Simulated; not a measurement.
Nudged elastic band run: C3H4O2

input.yaml

```yaml
crystal:
  periodic: [false, false, false]
  atoms:
    - { symbol: O, position_ang: [-0.742092, 1.59732, 0.175043] }
    - { symbol: C, position_ang: [0.468477, 1.145562, 0.182039] }
    - { symbol: C, position_ang: [0.774158, -0.242363, 0.009139] }
    - { symbol: C, position_ang: [-0.266898, -1.138149, -0.173027] }
    - { symbol: O, position_ang: [-1.55925, -0.759355, -0.194781] }
    - { symbol: H, position_ang: [1.294103, 1.86552, 0.327714] }
    - { symbol: H, position_ang: [1.80695, -0.589529, 0.020359] }
    - { symbol: H, position_ang: [-0.122296, -2.213119, -0.312168] }
    - { symbol: H, position_ang: [-1.564653, 0.287812, -0.051419] }
basis:
  gaussian: { orbitals: "6-31G" }
hamiltonian:
  xc: pbe
  dispersion: d4
neb:
  order_check: false
  images: 7
  f_tol: 0.05
  max_iterations: 60
  initial_path: idpp
  final_atoms:
    - { symbol: O, position_ang: [1.42966252, 2.06742306, 0.36408061] }
    - { symbol: C, position_ang: [0.51805351, 1.21956154, 0.19505654] }
    - { symbol: C, position_ang: [0.73113224, -0.20203072, 0.01236085] }
    - { symbol: C, position_ang: [-0.26449391, -1.11920301, -0.17041227] }
    - { symbol: O, position_ang: [-1.6224044, -0.8973355, -0.21761164] }
    - { symbol: H, position_ang: [-0.55259445, 1.56775624, 0.18081214] }
    - { symbol: H, position_ang: [1.76375225, -0.55841892, 0.022732] }
    - { symbol: H, position_ang: [-0.06427948, -2.18382143, -0.30498059] }
    - { symbol: H, position_ang: [-1.85032928, 0.05976774, -0.09913864] }
```

Command:

```bash
$ dft run input.yaml --threads 1 --pin off --max-ram 2048MiB --backend cpu --events-out ev --progress --plain --runs-dir out
```

Output, in part (warnings, iteration lines, the closing report on the highest movable image, with atoms numbered from 0):

```
NEB end point (image 0): max|allowed force component| = 1.095e-2 eV/Å (the criterion of neb.relax_end_points is 1.000e-2)
NEB end point (image 8): max|allowed force component| = 9.456e-3 eV/Å (the criterion of neb.relax_end_points is 1.000e-2)
NEB iter   1: max|band force component| = 2.150e0 eV/Å  barrier→ = 1.3410 eV  barrier← = 0.7522 eV  Δτ_max = 0.2000 Å  (240 SCF iters)
NEB iter   2: max|band force component| = 1.983e0 eV/Å  barrier→ = 1.2803 eV  barrier← = 0.6915 eV  Δτ_max = 0.1357 Å  (228 SCF iters)
NEB iter   3: max|band force component| = 8.715e-1 eV/Å  barrier→ = 1.1512 eV  barrier← = 0.5624 eV  Δτ_max = 0.0704 Å  (211 SCF iters)
NEB iter   4: max|band force component| = 4.865e-1 eV/Å  barrier→ = 1.1265 eV  barrier← = 0.5376 eV  CI = image 4  Δτ_max = 0.0575 Å  (205 SCF iters)
NEB iter   5: max|band force component| = 2.498e-1 eV/Å  barrier→ = 1.1178 eV  barrier← = 0.5290 eV  CI = image 4  Δτ_max = 0.0212 Å  (209 SCF iters)
NEB iter   6: max|band force component| = 8.462e-2 eV/Å  barrier→ = 1.1167 eV  barrier← = 0.5279 eV  CI = image 4  Δτ_max = 0.0077 Å  (191 SCF iters)
NEB iter   7: max|band force component| = 2.674e-2 eV/Å  barrier→ = 1.1166 eV  barrier← = 0.5278 eV  CI = image 4  Δτ_max = 0.0000 Å  (353 SCF iters)
Total energy: -7258.29752530 eV, -266.7375142038 hartree
Atom 0 at    -0.179396     1.627218     1.560061 Å, force    -0.000690    -0.000557    -0.000298 eV/Å
Atom 1 at     0.428067     1.151752     0.577263 Å, force    -0.000146    -0.004049     0.003225 eV/Å
Atom 2 at     0.618321    -0.307608     0.320233 Å, force    -0.000946    -0.001351     0.002487 eV/Å
Atom 3 at    -0.190262    -1.063418    -0.453252 Å, force    -0.013273     0.004284    -0.007503 eV/Å
Atom 4 at    -1.340996    -0.657639    -1.120280 Å, force     0.004597    -0.003034     0.000371 eV/Å
Atom 5 at     0.884622     1.842922    -0.174925 Å, force     0.003039     0.003032    -0.003816 eV/Å
Atom 6 at     1.471960    -0.788933     0.808372 Å, force     0.001433     0.002294     0.000232 eV/Å
Atom 7 at    -0.013135    -2.122552    -0.643953 Å, force     0.004754    -0.001917     0.002171 eV/Å
Atom 8 at    -1.590681     0.271958    -0.890621 Å, force     0.001232     0.001297     0.003130 eV/Å
Dipole moment:     0.261721    -0.094329    -0.267806 e Å
```

The forces met the threshold. A vibrational analysis at the climbing image gives one clearly imaginary mode, 269i cm⁻¹: a first-order saddle point. Limits of this set-up: no polarisation functions.

Final band (atoms are numbered from 1 in the order of the input):

```csv
image,path coordinate (Å),energy (kJ/mol),dihedral O1–C2–C3–C4 (°)
0,0.00,0.0,0
1,0.55,21.6,21
2,1.11,61.2,43
3,1.66,93.8,68
4,2.21,107.7,94
5,2.73,97.6,118
6,3.24,77.7,142
7,3.76,62.1,163
8,4.27,56.8,180
```

Run time: 2.1 min on 1 thread of AMD EPYC 7R43 64-Core Processor (Zen 3), with other jobs on the host, peak memory 0.12 GiB.
